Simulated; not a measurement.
A geometry optimisation of C5H6Cl+ with r2SCAN-D4/def2-SVP

The starting geometry of this gas-phase singlet was optimised with GFN2-xTB.

```xyz
12

C    -0.2846   -0.8779   -0.2856
C    -0.5074    0.4075    0.4123
C     0.4486    0.5003    1.4882
C     1.1882   -0.6215    1.5372
C     0.7855   -1.6023    0.4882
Cl    0.3577    0.4777   -1.3398
H    -1.0623   -1.4284   -0.7990
H    -1.4080    1.0005    0.3522
H     0.5259    1.3522    2.1379
H     1.9684   -0.8330    2.2469
H     0.3639   -2.5047    0.9435
H     1.6309   -1.9367   -0.1163
```

Task: Where would you expect an optimisation with r2SCAN-D4/def2-SVP to take it?

Result: A bond breaks, leaving `Cl[C@@H]1[CH+]C=CC1`. Contacts that open: C2–Cl6 (1.96 → 2.61 Å).

The energy falls by 0.42 eV over 16 steps:

```
step  E − E(last) (eV)
   1             0.425
   3             0.215
   4             0.102
   6             0.026
   8             0.008
   9             0.005
  11             0.002
  13             0.000
  14             0.000
  16             0.000
```

Final geometry (Å):

```xyz
12

C    -0.2621   -0.7463   -0.3065
C    -0.4711    0.4707    0.5137
C     0.3601    0.4880    1.6281
C     1.1085   -0.6906    1.6197
C     0.8481   -1.5093    0.4297
Cl    0.2068   -0.1301   -1.9324
H    -1.1880   -1.3364   -0.4318
H    -1.1894    1.2496    0.2334
H     0.4077    1.2742    2.3845
H     1.8117   -0.9837    2.4093
H     0.6024   -2.5562    0.6966
H     1.7718   -1.5963   -0.1785
```

The end wasn't checked by frequencies. Run with an electronic-structure code, 59 s on 2 threads of Intel(R) Xeon(R) Processor @ 2.70GHz (shared host).
